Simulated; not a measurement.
Zn3P2 (P4₂/nmc, No. 137) was calculated with PBE (plane waves, PAW).

Numerical settings: plane-wave cutoff 520 eV, scalar-relativistic PAW data made under PBE.

Computed at the level's own relaxed cell.

Estimate the lattice constant a and c axis length that the calculation returns.


lattice constant a: 8.114 Å
c axis length: 11.444 Å

Note: the relaxation could not lower the start's symmetry, so the cell can be a saddle point above a distorted one.

Computed values are for the static lattice.

Computing time: about 28 core-minutes (a rough figure).
